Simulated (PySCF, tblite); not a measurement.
# ethyl formate (C3H6O2): a rotation path, then NMR shifts and spin-spin couplings on frames, part 2 of 3

tblite 0.8.0 and PySCF 2.14.0. Atoms count from 0. Earlier steps stand in the parts before.

**6. Indirect couplings: image 2, B3LYP/pcJ-1**

The job: settings as JSON, then the geometry in Å.

```
{"job": {"kind": "j", "xc": "B3LYP", "basis": "pcJ-1"}, "charge": 0, "multiplicity": 1}
C     -1.176400     0.132000    -0.463600
C     -0.388300     0.051500     0.834200
O      1.012600     0.343500     0.698000
C      1.735300    -0.166100    -0.278200
O      1.403300    -0.901000    -1.160400
H     -1.015100     1.096300    -0.939800
H     -2.234100     0.016600    -0.244700
H     -0.868900    -0.652600    -1.148700
H     -0.734300     0.809000     1.543300
H     -0.496100    -0.938400     1.291500
H      2.767500     0.212000    -0.157500
```

Level: B3LYP/pcJ-1 indirect spin-spin coupling, non-relativistic, gas phase.

Standard output:

```text
coarse grid: 9152 points
cycle   1  E = -268.1758788259  dE =  6.751e-01  |g| = 9.310e-01  |ddm| = 2.534e+00
cycle   2  E = -267.7592626685  dE =  4.166e-01  |g| = 1.760e+00  |ddm| = 1.612e+00
cycle   3  E = -268.3115707061  dE = -5.523e-01  |g| = 3.289e-01  |ddm| = 1.238e+00
cycle   4  E = -268.3298000074  dE = -1.823e-02  |g| = 1.083e-01  |ddm| = 2.378e-01
cycle   5  E = -268.3315644652  dE = -1.764e-03  |g| = 2.599e-02  |ddm| = 5.715e-02
cycle   6  E = -268.3317000326  dE = -1.356e-04  |g| = 6.741e-03  |ddm| = 1.783e-02
cycle   7  E = -268.3317094497  dE = -9.417e-06  |g| = 1.107e-03  |ddm| = 4.717e-03
final grid: 88272 points
cycle   8  E = -268.3916142198  dE = -1.319e-04  |g| = 6.926e-03  |ddm| = 1.390e-02
cycle   9  E = -268.3916042494  dE =  9.970e-06  |g| = 9.757e-03  |ddm| = 8.935e-03
cycle  10  E = -268.3916221660  dE = -1.792e-05  |g| = 1.946e-03  |ddm| = 5.935e-03
cycle  11  E = -268.3916226769  dE = -5.109e-07  |g| = 9.320e-04  |ddm| = 1.489e-03
cycle  12  E = -268.3916228221  dE = -1.451e-07  |g| = 2.562e-04  |ddm| = 5.683e-04
cycle  13  E = -268.3916228340  dE = -1.196e-08  |g| = 1.944e-05  |ddm| = 1.513e-04
cycle  14  E = -268.3916228341  dE = -6.145e-11  |g| = 8.493e-06  |ddm| = 1.893e-05
converged SCF energy = -268.3916228341

Indirect spin-spin couplings (Hz)
  i      j    bonds     total        FC       PSO       DSO        SD
  0 C    1 C    1     34.725    35.221    -0.696     0.200         -
  0 C    2 O    2      0.201     0.115     0.081     0.005         -
  0 C    3 C    3      1.262     1.325    -0.061    -0.002         -
  0 C    4 O    4     -2.350    -2.438     0.104    -0.016         -
  0 C    5 H    1    133.046   131.200     1.154     0.692         -
  0 C    6 H    1    129.195   127.273     1.286     0.636         -
  0 C    7 H    1    142.757   141.235     0.805     0.717         -
  0 C    8 H    2     -2.944    -2.840     0.106    -0.210         -
  0 C    9 H    2     -1.486    -1.427     0.132    -0.192         -
  1 C    2 O    1     23.320    24.791    -1.338    -0.132         -
  1 C    3 C    2     -3.667    -3.324    -0.291    -0.051         -
  1 C    4 O    3     -0.370    -0.615     0.232     0.013         -
  1 C    5 H    2     -6.268    -6.174     0.026    -0.119         -
  1 C    6 H    2      1.916     1.871     0.156    -0.111         -
  1 C    7 H    2     -6.670    -6.503    -0.073    -0.094         -
  1 C    8 H    1    154.438   153.604    -0.074     0.908         -
  1 C    9 H    1    151.504   150.639    -0.070     0.935         -
  1 C   10 H    3      7.525     7.640     0.514    -0.630         -
  2 O    3 C    1     38.525    31.124     7.552    -0.151         -
  2 O    5 H    3     -1.449    -1.281    -0.156    -0.013         -
  2 O    6 H    3     -4.259    -4.367    -0.141     0.250         -
  2 O    7 H    3     -0.371    -0.361    -0.077     0.067         -
  2 O    8 H    2    -13.348   -12.883    -0.462    -0.003         -
  2 O    9 H    2     -3.262    -2.725    -0.610     0.073         -
  2 O   10 H    2    -47.528   -48.280     0.659     0.093         -
  3 C    4 O    1     29.872    16.324    13.634    -0.086         -
  3 C    5 H    4     -0.201    -0.131    -0.080     0.010         -
  3 C    6 H    4     -0.540    -0.434     0.295    -0.400         -
  3 C    7 H    4     -0.321    -0.039    -0.317     0.034         -
  3 C    8 H    3      9.496     9.576     0.515    -0.594         -
  3 C    9 H    3      0.576     0.756     0.013    -0.193         -
  3 C   10 H    1    223.856   223.366    -0.781     1.271         -
  4 O    5 H    5      0.191     0.205    -0.023     0.009         -
  4 O    6 H    5     -0.565    -0.606    -0.111     0.152         -
  4 O    8 H    4      0.284     0.081    -0.071     0.275         -
  4 O   10 H    2     -9.812   -11.440     1.214     0.413         -
  5 H    6 H    2    -14.347   -14.456     2.813    -2.704         -
  5 H    7 H    2    -13.188   -13.309     2.504    -2.384         -
  5 H    8 H    3      4.173     4.284     0.436    -0.547         -
  5 H    9 H    3     14.729    14.858     2.738    -2.867         -
  6 H    7 H    2    -14.688   -14.808     2.722    -2.602         -
  6 H    8 H    3      3.519     3.615     0.323    -0.420         -
  6 H    9 H    3      1.720     1.802     0.479    -0.560         -
  6 H   10 H    5      1.601     1.720     1.665    -1.784         -
  7 H    8 H    3     16.012    16.155     2.685    -2.828         -
  7 H    9 H    3      5.808     5.922     0.130    -0.244         -
  8 H    9 H    2    -11.998   -12.033     2.284    -2.250         -
  8 H   10 H    4     -0.180    -0.084     1.854    -1.950         -
  9 H   10 H    4     -1.278    -1.116     1.773    -1.936         -
```

Run time: 14 s. Hardware: 1 thread of Intel Xeon Platinum 8488C, shared host; peak memory 0.79 GiB.

This run: J(C3,H10) 223.9 Hz, J(C1,H8) 153.0 Hz, J(C0,H5) 135.0 Hz (means over like pairs).

**7. Nuclear shieldings: image 4, PBE0/pcSseg-1**

The job: settings as JSON, then the geometry in Å.

```
{"job": {"kind": "nmr", "xc": "PBE0", "basis": "pcSseg-1", "pop": false}, "charge": 0, "multiplicity": 1}
C     -1.166200     0.011100    -0.452300
C     -0.401200     0.048800     0.858600
O      1.036500     0.010700     0.786000
C      1.740600    -0.061800    -0.322700
O      1.388600    -0.114800    -1.462900
H     -0.894400     0.852400    -1.083500
H     -2.229700     0.065200    -0.231700
H     -0.965400    -0.908300    -0.994800
H     -0.631800     0.969200     1.407100
H     -0.677800    -0.804100     1.488900
H      2.806100    -0.065700    -0.018700
```

Method: GIAO PBE0/pcSseg-1 NMR shielding, non-relativistic, gas phase.

Standard output:

```text
coarse grid: 9152 points
cycle   1  E = -267.8568514111  dE =  7.189e-01  |g| = 8.490e-01  |ddm| = 2.763e+00
cycle   2  E = -267.5522451337  dE =  3.046e-01  |g| = 1.532e+00  |ddm| = 1.410e+00
cycle   3  E = -267.9782497160  dE = -4.260e-01  |g| = 2.665e-01  |ddm| = 1.049e+00
cycle   4  E = -267.9905286806  dE = -1.228e-02  |g| = 7.915e-02  |ddm| = 1.917e-01
cycle   5  E = -267.9915156956  dE = -9.870e-04  |g| = 1.802e-02  |ddm| = 4.295e-02
cycle   6  E = -267.9915824904  dE = -6.679e-05  |g| = 4.838e-03  |ddm| = 1.321e-02
cycle   7  E = -267.9915874928  dE = -5.002e-06  |g| = 8.122e-04  |ddm| = 3.545e-03
final grid: 88272 points
cycle   8  E = -268.0425011860  dE = -1.760e-05  |g| = 1.218e-02  |ddm| = 1.981e-02
cycle   9  E = -268.0424683797  dE =  3.281e-05  |g| = 1.828e-02  |ddm| = 1.550e-02
cycle  10  E = -268.0425275225  dE = -5.914e-05  |g| = 2.043e-03  |ddm| = 9.646e-03
cycle  11  E = -268.0425282799  dE = -7.574e-07  |g| = 3.768e-04  |ddm| = 1.274e-03
cycle  12  E = -268.0425283020  dE = -2.209e-08  |g| = 1.438e-04  |ddm| = 3.025e-04
cycle  13  E = -268.0425283064  dE = -4.408e-09  |g| = 1.661e-05  |ddm| = 1.008e-04
cycle  14  E = -268.0425283064  dE = -5.537e-11  |g| = 5.667e-06  |ddm| = 1.566e-05
converged SCF energy = -268.0425283064

GIAO shielding tensors (ppm)
atom      isotropic    diamagn.    paramagn.     s11        s22        s33       span
  0 C      167.463     250.015     -82.552    153.530    172.829    176.029     22.499
  1 C      115.539     244.832    -129.292     83.691     95.922    167.004     83.313
  2 O      139.191     398.902    -259.711    -12.843    188.872    241.543    254.385
  3 C       22.240     246.125    -223.884    -80.588     69.768     77.540    158.128
  4 O      -98.126     402.932    -501.058   -385.794   -193.355    284.771    670.565
  5 H       29.075      31.226      -2.151     25.277     28.252     33.695      8.418
  6 H       30.760      29.521       1.239     26.859     28.015     37.405     10.546
  7 H       29.105      31.188      -2.083     25.376     28.172     33.768      8.393
  8 H       27.239      29.752      -2.514     22.645     27.416     31.655      9.010
  9 H       27.233      29.728      -2.495     22.672     27.380     31.646      8.973
 10 H       23.739      26.172      -2.433     19.002     24.042     28.172      9.170
```

Wall time 6.3 s (1 thread of Intel Xeon Platinum 8488C, shared host); peak memory 0.57 GiB.

In short: δ C3 164.7, C1 71.4, C0 19.5, O4 434.2, H10 7.98, H9 4.48 ppm.

**8. J couplings: image 4, B3LYP/pcJ-1**

The job, as its differences from that of step 7:

```diff
@@ -1,2 +1,2 @@
-{"job": {"kind": "nmr", "xc": "PBE0", "basis": "pcSseg-1", "pop": false}, "charge": 0, "multiplicity": 1}
+{"job": {"kind": "j", "xc": "B3LYP", "basis": "pcJ-1"}, "charge": 0, "multiplicity": 1}
 C     -1.166200     0.011100    -0.452300
```

Level: B3LYP/pcJ-1 indirect spin-spin coupling, non-relativistic, gas phase.

Standard output:

```text
coarse grid: 9152 points
cycle   1  E = -268.1693034450  dE =  6.792e-01  |g| = 9.356e-01  |ddm| = 2.545e+00
cycle   2  E = -267.7424593672  dE =  4.268e-01  |g| = 1.776e+00  |ddm| = 1.646e+00
cycle   3  E = -268.3053724138  dE = -5.629e-01  |g| = 3.374e-01  |ddm| = 1.273e+00
cycle   4  E = -268.3245223562  dE = -1.915e-02  |g| = 1.096e-01  |ddm| = 2.434e-01
cycle   5  E = -268.3263284272  dE = -1.806e-03  |g| = 2.612e-02  |ddm| = 5.728e-02
cycle   6  E = -268.3264652516  dE = -1.368e-04  |g| = 6.913e-03  |ddm| = 1.804e-02
cycle   7  E = -268.3264752336  dE = -9.982e-06  |g| = 1.104e-03  |ddm| = 4.911e-03
final grid: 88272 points
cycle   8  E = -268.3861720670  dE = -1.350e-04  |g| = 7.200e-03  |ddm| = 1.758e-02
cycle   9  E = -268.3861602182  dE =  1.185e-05  |g| = 1.046e-02  |ddm| = 9.441e-03
cycle  10  E = -268.3861805841  dE = -2.037e-05  |g| = 2.154e-03  |ddm| = 6.374e-03
cycle  11  E = -268.3861812495  dE = -6.653e-07  |g| = 9.289e-04  |ddm| = 1.615e-03
cycle  12  E = -268.3861813934  dE = -1.439e-07  |g| = 2.627e-04  |ddm| = 5.740e-04
cycle  13  E = -268.3861814059  dE = -1.258e-08  |g| = 1.974e-05  |ddm| = 1.523e-04
cycle  14  E = -268.3861814060  dE = -6.492e-11  |g| = 8.263e-06  |ddm| = 1.808e-05
converged SCF energy = -268.3861814060

Indirect spin-spin couplings (Hz)
  i      j    bonds     total        FC       PSO       DSO        SD
  0 C    1 C    1     33.742    34.244    -0.702     0.200         -
  0 C    2 O    2     -0.070     0.053    -0.132     0.009         -
  0 C    3 C    3      2.351     2.410    -0.058    -0.001         -
  0 C    4 O    4     -2.416    -2.466     0.073    -0.023         -
  0 C    5 H    1    140.503   138.869     0.919     0.715         -
  0 C    6 H    1    127.487   125.569     1.280     0.639         -
  0 C    7 H    1    140.589   138.953     0.923     0.712         -
  0 C    8 H    2     -2.476    -2.386     0.110    -0.199         -
  0 C    9 H    2     -2.428    -2.340     0.113    -0.202         -
  1 C    2 O    1     24.418    26.041    -1.491    -0.132         -
  1 C    3 C    2     -4.239    -3.871    -0.306    -0.062         -
  1 C    4 O    3      0.002    -0.317     0.299     0.020         -
  1 C    5 H    2     -6.514    -6.362    -0.039    -0.113         -
  1 C    6 H    2      1.868     1.805     0.169    -0.105         -
  1 C    7 H    2     -6.393    -6.235    -0.041    -0.116         -
  1 C    8 H    1    152.976   152.137    -0.067     0.906         -
  1 C    9 H    1    153.243   152.407    -0.069     0.905         -
  1 C   10 H    3      8.945     9.060     0.505    -0.620         -
  2 O    3 C    1     39.130    31.936     7.347    -0.152         -
  2 O    5 H    3     -0.517    -0.427    -0.133     0.043         -
  2 O    6 H    3     -2.915    -2.987    -0.177     0.249         -
  2 O    7 H    3     -0.441    -0.353    -0.137     0.049         -
  2 O    8 H    2     -8.999    -8.499    -0.522     0.022         -
  2 O    9 H    2     -8.899    -8.398    -0.525     0.024         -
  2 O   10 H    2    -50.112   -50.823     0.626     0.084         -
  3 C    4 O    1     30.109    16.805    13.390    -0.086         -
  3 C    5 H    4     -0.484    -0.250    -0.265     0.030         -
  3 C    6 H    4     -0.833    -0.713     0.286    -0.406         -
  3 C    7 H    4     -0.476    -0.242    -0.251     0.018         -
  3 C    8 H    3      3.372     3.453     0.365    -0.446         -
  3 C    9 H    3      3.239     3.322     0.361    -0.444         -
  3 C   10 H    1    223.884   223.372    -0.761     1.273         -
  4 O    5 H    5     -1.029    -1.085     0.244    -0.188         -
  4 O    6 H    5     -1.431    -1.501    -0.099     0.169         -
  4 O    7 H    5     -1.022    -1.082     0.241    -0.182         -
  4 O    8 H    4     -0.172    -0.363    -0.016     0.206         -
  4 O    9 H    4     -0.179    -0.370    -0.012     0.204         -
  4 O   10 H    2     -9.859   -11.460     1.192     0.410         -
  5 H    6 H    2    -14.113   -14.224     2.736    -2.625         -
  5 H    7 H    2    -13.810   -13.939     2.458    -2.328         -
  5 H    8 H    3      4.928     5.044     0.314    -0.430         -
  5 H    9 H    3     16.542    16.679     2.709    -2.846         -
  5 H   10 H    5      0.481     0.632     1.383    -1.535         -
  6 H    7 H    2    -13.978   -14.089     2.745    -2.634         -
  6 H    8 H    3      2.956     3.040     0.340    -0.424         -
  6 H    9 H    3      2.625     2.712     0.394    -0.480         -
  6 H   10 H    5      2.143     2.269     1.681    -1.807         -
  7 H    8 H    3     16.614    16.751     2.709    -2.846         -
  7 H    9 H    3      5.260     5.375     0.288    -0.402         -
  7 H   10 H    5      0.441     0.593     1.397    -1.549         -
  8 H    9 H    2    -12.821   -12.858     2.251    -2.214         -
  8 H   10 H    4     -0.754    -0.637     1.721    -1.838         -
  9 H   10 H    4     -0.741    -0.623     1.730    -1.847         -
```

Run time: 14 s. Hardware: 1 thread of Intel Xeon Platinum 8488C, shared host; peak memory 0.79 GiB.

Key values: J(C3,H10) 223.9 Hz, J(C1,H8) 153.1 Hz, J(C0,H5) 136.2 Hz (means over like pairs).

**9. NMR shieldings: image 6, PBE0/pcSseg-1**

The job: settings as JSON, then the geometry in Å.

```
{"job": {"kind": "nmr", "xc": "PBE0", "basis": "pcSseg-1", "pop": false}, "charge": 0, "multiplicity": 1}
C     -1.186800    -0.112000    -0.452300
C     -0.388300     0.043400     0.832400
O      0.995900    -0.330500     0.726600
C      1.745100     0.049700    -0.287900
O      1.452600     0.712800    -1.238000
H     -0.817500     0.567700    -1.214600
H     -2.229700     0.115900    -0.250400
H     -1.111100    -1.131200    -0.823700
H     -0.443400     1.075700     1.195300
H     -0.769300    -0.625500     1.609400
H      2.757800    -0.363500    -0.122800
```

With the program's defaults for keys left out, this is: GIAO PBE0/pcSseg-1 NMR shielding, non-relativistic, gas phase.

Standard output:

```text
coarse grid: 9152 points
cycle   1  E = -267.8633653536  dE =  7.148e-01  |g| = 8.440e-01  |ddm| = 2.754e+00
cycle   2  E = -267.5675707265  dE =  2.958e-01  |g| = 1.516e+00  |ddm| = 1.375e+00
cycle   3  E = -267.9839169991  dE = -4.163e-01  |g| = 2.601e-01  |ddm| = 1.015e+00
cycle   4  E = -267.9956516276  dE = -1.173e-02  |g| = 7.783e-02  |ddm| = 1.871e-01
cycle   5  E = -267.9966066224  dE = -9.550e-04  |g| = 1.793e-02  |ddm| = 4.257e-02
cycle   6  E = -267.9966729002  dE = -6.628e-05  |g| = 4.709e-03  |ddm| = 1.304e-02
cycle   7  E = -267.9966776142  dE = -4.714e-06  |g| = 8.064e-04  |ddm| = 3.397e-03
final grid: 88272 points
cycle   8  E = -268.0478110277  dE = -1.479e-05  |g| = 1.208e-02  |ddm| = 1.802e-02
cycle   9  E = -268.0477792816  dE =  3.175e-05  |g| = 1.805e-02  |ddm| = 1.537e-02
cycle  10  E = -268.0478369135  dE = -5.763e-05  |g| = 1.944e-03  |ddm| = 9.500e-03
cycle  11  E = -268.0478376028  dE = -6.893e-07  |g| = 3.532e-04  |ddm| = 1.184e-03
cycle  12  E = -268.0478376221  dE = -1.932e-08  |g| = 1.361e-04  |ddm| = 2.839e-04
cycle  13  E = -268.0478376260  dE = -3.900e-09  |g| = 1.644e-05  |ddm| = 9.786e-05
cycle  14  E = -268.0478376260  dE = -5.747e-11  |g| = 5.372e-06  |ddm| = 1.545e-05
converged SCF energy = -268.0478376260

GIAO shielding tensors (ppm)
atom      isotropic    diamagn.    paramagn.     s11        s22        s33       span
  0 C      169.880     250.614     -80.734    154.367    173.804    181.469     27.102
  1 C      118.417     245.546    -127.129     83.303    105.642    166.307     83.004
  2 O      128.185     399.061    -270.876    -29.570    175.805    238.318    267.888
  3 C       21.119     246.733    -225.613    -80.397     69.286     74.469    154.866
  4 O     -113.145     402.702    -515.847   -401.768   -219.349    281.683    683.451
  5 H       28.192      31.133      -2.940     22.364     28.605     33.608     11.244
  6 H       30.814      29.766       1.048     27.031     27.866     37.546     10.515
  7 H       30.396      31.047      -0.650     27.166     28.357     35.666      8.501
  8 H       27.166      30.313      -3.147     22.849     27.056     31.592      8.743
  9 H       27.452      29.803      -2.351     22.682     27.704     31.969      9.287
 10 H       23.645      26.386      -2.741     18.930     23.810     28.194      9.264
```

Run time: 6.2 s. Hardware: 1 thread of Intel Xeon Platinum 8488C, shared host; peak memory 0.56 GiB.

This run: δ C3 165.8, C1 68.5, C0 17.0, O4 449.2, H10 8.07, H8 4.55 ppm.

(Continued in part 3 of 3.)
